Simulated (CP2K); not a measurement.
# U-r2SCAN/cc-pVTZ run of C2HO (ethynyloxy radical)

What is the energy change on altering one bond length of C2HO (ethynyloxy radical) at U-r2SCAN/cc-pVTZ? 

Program for the calculation: CP2K 2026.2.

1 further run of the same task is left out (set aside as unsound or not needed).

**1. Starting point**

C2HO has 4 atoms, charge 0, and is taken as a doublet. As SMILES, `C#C[O]`. The shape is that of a PBE0-D4/def2-TZVP optimisation.

Bond lengths: C1–C2 1.288 Å, C2–O3 1.167 Å, C1–H4 1.072 Å. Angles: C1–C2–O3 170.9°, C2–C1–H4 137.7°.

**2. The energy at U-r2SCAN/cc-pVTZ**

Contents of calc.inp:

```
&GLOBAL
  PROJECT_NAME calc
  RUN_TYPE ENERGY
  PRINT_LEVEL MEDIUM
&END GLOBAL

&FORCE_EVAL
  METHOD QS
  &DFT
    BASIS_SET_FILE_NAME ./cc_pvtz.basis
    POTENTIAL_FILE_NAME POTENTIAL
    MULTIPLICITY 2
    UKS T
    &QS
      METHOD GAPW
      EPS_DEFAULT 1.0E-10
    &END QS
    &MGRID
      CUTOFF 280
      REL_CUTOFF 50
      NGRIDS 4
    &END MGRID
    # no periodic images
    &POISSON
      PERIODIC NONE
      POISSON_SOLVER MULTIPOLE
    &END POISSON
    # SCF settings
    &SCF
      SCF_GUESS ATOMIC
      EPS_SCF 1.0E-06
      MAX_SCF 50
      &OT
        MINIMIZER DIIS
        PRECONDITIONER FULL_SINGLE_INVERSE
      &END OT
      &OUTER_SCF
        EPS_SCF 1.0E-06
        MAX_SCF 8
      &END OUTER_SCF
    &END SCF
    # functional
    &XC
      &XC_FUNCTIONAL
        &MGGA_X_R2SCAN
        &END MGGA_X_R2SCAN
        &MGGA_C_R2SCAN
        &END MGGA_C_R2SCAN
      &END XC_FUNCTIONAL
    &END XC
    &PRINT
      &MOMENTS
        PERIODIC F
        REFERENCE COM
        MAX_MOMENT 1
      &END MOMENTS
      &MO_CUBES
        NLUMO 3
        NHOMO -1
        WRITE_CUBE F
      &END MO_CUBES
      &LOWDIN ON
      &END LOWDIN
      &HIRSHFELD OFF
      &END HIRSHFELD
      &MO_MOLDEN ON
        NDIGITS 8
        NLUMO 3
      &END MO_MOLDEN
    &END PRINT
  &END DFT
  &SUBSYS
    # box in angstrom
    &CELL
      ABC 8.9 9.3 8.5
      PERIODIC NONE
    &END CELL
    &COORD
      C     -0.562500     0.217400    -0.417800
      C      0.342300    -0.396600     0.262400
      O      1.068800    -1.106500     0.836800
      H     -0.793100     1.225500    -0.701600
    &END COORD
    &TOPOLOGY
      &CENTER_COORDINATES
      &END CENTER_COORDINATES
    &END TOPOLOGY
    &KIND C
      BASIS_SET cc-pVTZ
      POTENTIAL ALL
      LEBEDEV_GRID 194
      RADIAL_GRID 100
    &END KIND
    &KIND O
      BASIS_SET cc-pVTZ
      POTENTIAL ALL
      LEBEDEV_GRID 194
      RADIAL_GRID 100
    &END KIND
    &KIND H
      BASIS_SET cc-pVTZ
      POTENTIAL ALL
      LEBEDEV_GRID 194
      RADIAL_GRID 100
    &END KIND
  &END SUBSYS
&END FORCE_EVAL
```

Command:

```
$ OMP_NUM_THREADS=1 cp2k.psmp -i calc.inp -o calc.out
```

Output, cut to the lines that bear on the results:

```text
CP2K| version string:                                       CP2K version 2026.2
[...]
 GLOBAL| Method name                                                        CP2K
[...]
 GLOBAL| Run type                                                         ENERGY
[...]
 DFT| Spin unrestricted (spin-polarized) Kohn-Sham calculation               UKS
 DFT| Multiplicity                                                             2
[...]
 DFT| Charge                                                                   0
[...]
 FUNCTIONAL| MGGA_X_R2SCAN:
[...]
 FUNCTIONAL| MGGA_C_R2SCAN:
[...]
 QS| Method:                                                                GAPW
[...]
 QS| Density cutoff [a.u.]:                                                140.0
[...]
 QS| Relative density cutoff [a.u.]:                                        25.0
[...]
                             - Atoms:                                          4
[...]
                             - Spherical basis functions:                    104
[...]
 Number of electrons:                                                         11
[...]
     1 OT DIIS     0.80E-01    2.3     0.31747835      -126.2568703485 -1.26E+02
[...]
    22 OT DIIS     0.80E-01    2.5     0.00000086      -151.9062439854 -1.90E-10
  *** SCF run converged in    22 steps ***
[...]
  Overlap energy of the core charge distribution:               0.00001888879923
  Self energy of the core charge distribution:               -132.54608742484035
  Core Hamiltonian energy:                                    -20.74243160795005
  Hartree energy:                                              44.80845734481697
  Exchange-correlation energy:                                 -7.45309160285566
[...]
                     Mulliken Population Analysis
 #  Atom  Element  Kind  Atomic population (alpha,beta) Net charge  Spin moment
       1     C        1         3.541712     2.796971    -0.338683     0.744741
       2     C        1         2.861394     2.855750     0.282856     0.005644
       3     O        2         4.210273     3.927000    -0.137273     0.283273
       4     H        3         0.386621     0.420279     0.193100    -0.033658
 # Total charge and spin       11.000000    10.000000     0.000000     1.000000
[...]
  Dipole moment [Debye]
    X= -0.2020054E+00 Y=  0.1534249E+01 Z= -0.3330677E+00  Total=      1.5829281
[...]
 HOMO - LUMO gap [eV] :    1.375519
 ENERGY| Total FORCE_EVAL ( QS ) energy [hartree]           -151.906243985367382
[...]
```

Run time: 18 min. Hardware: 1 thread of Arm Neoverse V1, shared host; peak memory 0.6 GiB.

**3. The distorted shape at the same level**

Contents of gas.inp:

```
&GLOBAL
 PROJECT gas
 RUN_TYPE ENERGY
 PRINT_LEVEL MEDIUM
&END GLOBAL

&FORCE_EVAL
 METHOD Quickstep
 &DFT
  BASIS_SET_FILE_NAME ./cc_pvtz.basis
  POTENTIAL_FILE_NAME POTENTIAL
  MULTIPLICITY 2
  UKS T
  &QS
   METHOD GAPW
   EPS_DEFAULT 1.0E-10
  &END QS
  &MGRID
   CUTOFF 280
   REL_CUTOFF 50
   NGRIDS 4
  &END MGRID
  &POISSON
   PERIODIC NONE
   POISSON_SOLVER MULTIPOLE
  &END POISSON
  &SCF
   SCF_GUESS ATOMIC
   EPS_SCF 1.0E-06
   MAX_SCF 50
   &OT
    MINIMIZER DIIS
    PRECONDITIONER FULL_ALL
   &END OT
   &OUTER_SCF
    EPS_SCF 1.0E-06
    MAX_SCF 10
   &END OUTER_SCF
  &END SCF
  &XC
   &XC_FUNCTIONAL
    &MGGA_X_R2SCAN
    &END MGGA_X_R2SCAN
    &MGGA_C_R2SCAN
    &END MGGA_C_R2SCAN
   &END XC_FUNCTIONAL
  &END XC
  &PRINT
   &MOMENTS
    PERIODIC F
    REFERENCE COM
    MAX_MOMENT 1
   &END MOMENTS
   &MO_CUBES
    NLUMO 1
    NHOMO -1
    WRITE_CUBE F
   &END MO_CUBES
   &LOWDIN ON
   &END LOWDIN
   &HIRSHFELD OFF
   &END HIRSHFELD
   &MO_MOLDEN ON
    NDIGITS 8
    NLUMO 1
   &END MO_MOLDEN
  &END PRINT
 &END DFT
 &SUBSYS
  &CELL
   ABC 9.1 9.5 8.7
   PERIODIC NONE
  &END CELL
  &COORD
   UNIT bohr
   C     -1.4748462     0.8132909    -1.1151727
   C      0.2349780    -0.3470010     0.1702190
   O      2.0197393    -2.0909820     1.5813228
   H     -1.9106170     2.7183238    -1.6514770
  &END COORD
  &TOPOLOGY
   &CENTER_COORDINATES
   &END CENTER_COORDINATES
  &END TOPOLOGY
  &KIND C
   BASIS_SET cc-pVTZ
   POTENTIAL ALL
   LEBEDEV_GRID 194
   RADIAL_GRID 100
  &END KIND
  &KIND O
   BASIS_SET cc-pVTZ
   POTENTIAL ALL
   LEBEDEV_GRID 194
   RADIAL_GRID 100
  &END KIND
  &KIND H
   BASIS_SET cc-pVTZ
   POTENTIAL ALL
   LEBEDEV_GRID 194
   RADIAL_GRID 100
  &END KIND
 &END SUBSYS
&END FORCE_EVAL
```

Command:

```
$ OMP_NUM_THREADS=1 cp2k.psmp -i gas.inp > gas.out 2>&1
```

Output, cut to the lines that bear on the results:

```text
CP2K| version string:                                       CP2K version 2026.2
[...]
 GLOBAL| Method name                                                        CP2K
[...]
 GLOBAL| Run type                                                         ENERGY
[...]
 DFT| Spin unrestricted (spin-polarized) Kohn-Sham calculation               UKS
 DFT| Multiplicity                                                             2
[...]
 DFT| Charge                                                                   0
[...]
 FUNCTIONAL| MGGA_X_R2SCAN:
[...]
 FUNCTIONAL| MGGA_C_R2SCAN:
[...]
 QS| Method:                                                                GAPW
[...]
 QS| Density cutoff [a.u.]:                                                140.0
[...]
 QS| Relative density cutoff [a.u.]:                                        25.0
[...]
                             - Atoms:                                          4
[...]
                             - Spherical basis functions:                    104
[...]
 Number of electrons:                                                         11
[...]
     1 OT DIIS     0.15E+00    2.3     0.35145912      -128.9667491338 -1.29E+02
[...]
    17 OT DIIS     0.15E+00    2.5     0.00000100      -151.8149841579 -1.69E-09
  *** SCF run converged in    17 steps ***
[...]
  Overlap energy of the core charge distribution:               0.00001336345887
  Self energy of the core charge distribution:               -132.54608742484035
  Core Hamiltonian energy:                                    -21.43259828394617
  Hartree energy:                                              45.52164672911437
  Exchange-correlation energy:                                 -7.25748786875466
[...]
                     Mulliken Population Analysis
 #  Atom  Element  Kind  Atomic population (alpha,beta) Net charge  Spin moment
       1     C        1         3.350601     2.834070    -0.184671     0.516531
       2     C        1         2.829468     3.008286     0.162246    -0.178818
       3     O        2         4.433091     3.748655    -0.181746     0.684436
       4     H        3         0.386840     0.408990     0.204170    -0.022150
 # Total charge and spin       11.000000    10.000000    -0.000000     1.000000
[...]
  Dipole moment [Debye]
    X= -0.9286520E+00 Y=  0.1875281E+01 Z= -0.8594769E+00  Total=      2.2622497
[...]
 HOMO - LUMO gap [eV] :    1.267962
 ENERGY| Total FORCE_EVAL ( QS ) energy [hartree]           -151.814984157929047
[...]
```

Run time: 2.9 min. Hardware: 1 thread of Arm Neoverse V1, shared host; peak memory 0.62 GiB.

**4. Outcome**

Level: U-r2SCAN/cc-pVTZ.

```
                                                         quantity          value
                                        first shape: total energy  -151.90624 Eh
                                       first shape: dipole moment         1.58 D
                  first shape: HOMO energy (highest over α and β)       -6.43 eV
                   first shape: LUMO energy (lowest over α and β)       -5.06 eV
                                                first shape: ⟨S²⟩          0.760
                                    distorted shape: total energy  -151.81498 Eh
                                   distorted shape: dipole moment         2.26 D
              distorted shape: HOMO energy (highest over α and β)       -7.15 eV
               distorted shape: LUMO energy (lowest over α and β)       -5.88 eV
                                            distorted shape: ⟨S²⟩          0.782
energy change with the C2–O3 bond stretched from 1.167 to 1.517 Å       2.483 eV
```

**Reading.** With the C2–O3 bond stretched from 1.167 to 1.517 Å the energy rises by 2.48 eV (57 kcal/mol). The first shape isn't relaxed at this level, so the change isn't measured from a minimum.
